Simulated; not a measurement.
**Structure relaxation of Li2Si**

The calculation used DFT PBE, scalar-relativistic, plane waves, PAW. Cutoff 420 eV, Γ-centred k mesh, Gaussian smearing, no spin polarisation in the final step.

Li2Si was placed on the beta-cristobalite structure type (Fd-3m, No. 227), with Li in place of O, at a guessed volume.

```
CELL_PARAMETERS angstrom
0.00000 3.87456 3.87456
3.87456 0.00000 3.87456
3.87456 3.87456 0.00000
ATOMIC_POSITIONS crystal
Li 0.62500 0.62500 0.62500
Li 0.12500 0.62500 0.62500
Li 0.62500 0.62500 0.12500
Li 0.62500 0.12500 0.62500
Si 0.50000 0.50000 0.50000
Si 0.75000 0.75000 0.75000
```

Cell and atoms relax at zero pressure; the relaxation can't lower the symmetry of the start. After a coarse first stage the cell is made exact in the group found at 0.06 Å.

Energies over the elements count from the elements' standard structures at the same level, with no empirical corrections.

Question: What does it relax into?

Answer: It keeps Fd-3m (No. 227). The result has the beta-cristobalite structure. Conventional cell: a = 11.697 Å. Li has 2 Si at 2.53 Å; around Si lie 4 Li at 2.53 Å.

```xyz
6
Lattice="0.0000 5.8484 5.8484 5.8484 0.0000 5.8484 5.8484 5.8484 0.0000" Properties=species:S:1:pos:R:3 pbc="T T T"
Li    7.3105    7.3105    7.3105
Li    7.3105    4.3863    4.3863
Li    4.3863    4.3863    7.3105
Li    4.3863    7.3105    4.3863
Si    5.8484    5.8484    5.8484
Si    8.7726    8.7726    8.7726
```

Question: What are its volume, energy, density and gap?

Answer: The volume per atom is 66.68 Å³. The density is 0.35 g/cm³, the energy over the elements is 0.96 eV/atom and the gap on the 6×6×6 mesh is 0 eV (a metal).

The final run used a 6×6×6 mesh on its 6-atom cell and 0.10 eV smearing. The k mesh leaves about 4 meV/atom of noise in metals. A structure relaxed within its symmetry needn't be a true minimum. The steps took roughly 28 core-seconds in all.

Cost: 3 runs of about 0.46 core-minutes in all, on Intel Xeon 6975P-C (Granite Rapids) (shared hosts).